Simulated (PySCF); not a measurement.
Isomers of C4H8. Isolated molecules, 0 K electronic values unless said otherwise. One relaxed conformer stands for each flexible species; it need not be the lowest. Strings in code marks are SMILES.

The T1 excitation (TDA) from two functionals at the same geometries (CAM-B3LYP-D3(BJ)/def2-TZVP), both in PySCF: PBE-D3(BJ)/def2-TZVP and CAM-B3LYP-D3(BJ)/def2-TZVP. Excitations are Tamm–Dancoff values on a coarser integration grid. The basis has no diffuse functions, so Rydberg states are missing or too high.

```json
[
 {"species": "`CC1CC1`", "PBE-D3(BJ)/def2-TZVP (eV)": "7.27", "CAM-B3LYP-D3(BJ)/def2-TZVP (eV)": "8.04"},
 {"species": "`C=CCC` (C–C–C–C torsion 120°)", "PBE-D3(BJ)/def2-TZVP (eV)": "4.58", "CAM-B3LYP-D3(BJ)/def2-TZVP (eV)": "4.49"},
 {"species": "`C=C(C)C`", "PBE-D3(BJ)/def2-TZVP (eV)": "4.51", "CAM-B3LYP-D3(BJ)/def2-TZVP (eV)": "4.44"},
 {"species": "`C/C=C/C`", "PBE-D3(BJ)/def2-TZVP (eV)": "4.52", "CAM-B3LYP-D3(BJ)/def2-TZVP (eV)": "4.45"},
 {"species": "`C/C=C\\C`", "PBE-D3(BJ)/def2-TZVP (eV)": "4.56", "CAM-B3LYP-D3(BJ)/def2-TZVP (eV)": "4.48"},
 {"species": "`C1CCC1`", "PBE-D3(BJ)/def2-TZVP (eV)": "7.66", "CAM-B3LYP-D3(BJ)/def2-TZVP (eV)": "8.51"}
]
```

Over these rows, drawn at random from the members with no instability flagged (it was tested for open shells, ions and some series alone), PBE minus CAM-B3LYP-D3(BJ): mean -0.22 eV, from -0.85 eV to +0.09 eV.
